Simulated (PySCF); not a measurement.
Geometry:
```tsv
atom	x (Å)	y (Å)	z (Å)
C1	-0.958	-0.014	0.121
C2	0.423	0.540	0.004
O3	0.726	1.695	0.112
C4	1.469	-0.470	-0.265
N5	2.264	-1.274	-0.475
H6	-0.999	-0.712	0.962
H7	-1.207	-0.585	-0.778
H8	-1.668	0.798	0.268
```

How the numbers were obtained: PBE0-D3(BJ)/def2-TZVP geometry, NMR shieldings at B97-2/pcSseg-2/GIAO, in PySCF 2.14.0 with density-fitted response routines (no solvent, fast rotation and ring inversion assumed for equivalent nuclei, non-relativistic Hamiltonian, single conformer).

References, each an isolated molecule treated in the same way: 13C, 1H vs TMS; 17O against H2O; NH3 for 15N.

```
   atoms  nucleus  count  δ (ppm)
      O3      17O      1        ?
      C2      13C      1    183.3
H6/H7/H8       1H      3     2.44
      C1      13C      1     35.2
      C4      13C      1        ?
      N5      15N      1    298.2
```

Fill in the missing shifts.

Answers


- C4: 118.9 ppm, nitrile carbon; C≡N carbons fall here, among the sp2 signals but without a proton
- O3: 691.7 ppm, carbonyl oxygen of an acyl cyanide

Shifts are as computed. Against solution values, carbons near 30 ppm lie about +3 ppm off and those near 130 ppm about +7 ppm. Of 1211 compounds with measured shifts, 218 miss one by over three times the rms of a fit or turn the order of signals round; such compounds aren't used in these exercises. Unscaled 17O shifts of doubly bonded oxygen tend to come out too high, by tens of ppm or more. Experimental scales use liquid or dissolved standards, which lie at an offset from isolated NH3 (liquid NH3: subtract about 20 ppm) and H2O (liquid H2O: subtract about 36 ppm). Unscaled 15N shifts of sp2 nitrogen come out 20 to 40 ppm too high even then.

Run time: the B97-2/pcSseg-2 NMR shielding run behind this (8 atoms in its input) took 26 s of wall time on one thread of Arm Neoverse N1, with a peak memory of 0.78 GiB. The host was shared with other jobs.
